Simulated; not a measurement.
Reaction: CH2BrF (bromo(fluoro)methane, SMILES BrCF) → CH2F (SMILES [CH2]F, doublet) + Br (doublet) (the Br-C bond breaks)
Each species at its own B3LYP-D3(BJ)/def2-TZVP minimum.

Total energies in hartree. Radicals and triplets start from unrestricted determinants; spin-orbit coupling is neglected. Correlated methods leave the cores frozen (noble-gas shells, and filled d and f shells in the p block). No relativity. Spin-orbit terms, left out, reach several kcal/mol for Br and I, and more for heavier atoms.

```tsv
species	HF/cc-pVTZ	CCSD(T)/cc-pVTZ	HF/cc-pVQZ	CCSD(T)/cc-pVQZ	CCSD(T)/cc-pVDZ	CCSDT(Q)/cc-pVDZ
1: CH2BrF (bromo(fluoro)methane, SMILES FCBr)	-2710.97383	-2711.60436	-2710.98801	-2711.67081	-2711.32530	-2711.32684
2: CH2F (SMILES [CH2]F, doublet)	-138.46090	-138.88721	-138.47244	-138.93090	-138.74304	-138.74414
3: Br (doublet)	-2572.44509	-2572.60263	-2572.44802	-2572.62195	-2572.47590	-2572.47619
```

Task: Work out the bond dissociation energy (enthalpy at 298 K, B3LYP-D3(BJ) rigid-rotor harmonic-oscillator terms) in kJ/mol: take Hartree-Fock from cc-pVQZ, extrapolate the CCSD(T) correlation energy as X^-3 (X = 3, 4), and add CCSDT(Q) - CCSD(T) in cc-pVDZ. The further terms named in the bracket sum to -0.00385 hartree. 1 hartree = 2625.5 kJ/mol.

Result: 
Species 1: correlation (64·(-0.68280) - 27·(-0.63053))/37 = -0.72094; step -0.00154; E1 = -2710.98801 + (-0.72094) + (-0.00154) = -2711.71049
Species 2: correlation (64·(-0.45846) - 27·(-0.42631))/37 = -0.48192; step -0.00110; E2 = -138.47244 + (-0.48192) + (-0.00110) = -138.95546
Species 3: correlation (64·(-0.17393) - 27·(-0.15754))/37 = -0.18589; step -0.00029; E3 = -2572.44802 + (-0.18589) + (-0.00029) = -2572.63420
-1·E1 +1·E2 +1·E3 -0.00385 = 0.11698 hartree = 307.1 kJ/mol.
